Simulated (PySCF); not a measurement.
These are PBE-D3(BJ)/def2-TZVP // B3LYP-D3(BJ)/def2-TZVP in PySCF values and carry that method's errors. All species are isolated molecules in the gas phase. 

Reference species (SMILES): `FC(F)(F)B` (neutral, multiplicity 1).

The dipole moment is 1.67 D.

Changed species: `FC(F)F` (whole molecule; the reference has whole molecule).

What does the change do to the dipole moment?

the dipole moment falls by 0.20 D, to 1.47 D.
